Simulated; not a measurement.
Input file for the program: R-wB97X-V/def2-TZVPPD on CHN (SMILES C#N) with ghost functions, monomers drawn apart or pushed together. Files ending in .json are basis or fitting sets from the Basis Set Exchange.

Input:
```yaml
crystal:
  periodic: [false, false, false]
  atoms:
    - {symbol: C, position_ang: [0.44464177, 1.93795127, 4.31634080]}
    - {symbol: N, position_ang: [0.33821826, 1.31071900, 3.36723968]}
    - {symbol: H, position_ang: [0.54409855, 2.52394006, 5.20294233]}
basis:
  gaussian:
    orbitals: def2-TZVPPD.json
    ghost_atoms:
      - {symbol: F, position_ang: [-0.04811267, -0.99302390, -0.13729845]}
      - {symbol: H, position_ang: [0.03747627, -0.48044510, 0.64394619]}
hamiltonian:
  xc: {name: wB97X-V}
scf: {lower_state_search: off}
```

Program output:

```
WARN dft: RAYON_NUM_THREADS=1 ignored (pool sized by the plan → 1); use --threads N
Functional definition: wB97X-V
these checks for a lower state are left out or cut short: stability, starts, cluster_reference, orbital_swaps, neighbouring_geometries, increment
integrals: 0.05 GiB planned
656 factors; their error is unknown
integrals: 0.08 GiB planned
189 factors; integrals over basis functions are off by at most 4.2e-5 eV
mean field: 0.48 GiB planned
mean field evaluation 1: about -2539.7547 eV, gradient 3.6e1 eV
mean field evaluation 2: about -2538.5425 eV, gradient 4.5e1 eV
mean field evaluation 4: about -2542.3588 eV, gradient 1.1e0 eV
mean field evaluation 8: about -2542.3643 eV, gradient 2.6e-1 eV
mean field -2542.36434730 eV, -93.4301664869 hartree, gradient 7.1e-6 eV, S^2 0.000000; 0 other end points of the search recorded, 0 dependent functions left out
reference -2542.36434589 eV, -93.4301664349 hartree; 7, 7 occupied and 141, 141 virtual orbitals, 656 factors
Total energy: -2542.36434589 eV, -93.4301664349 hartree
Checks for a lower state left out: stability, starts, cluster_reference, orbital_swaps, neighbouring_geometries, increment
```

Self-consistency was reached.

Cost: roughly 1.8 core-seconds.
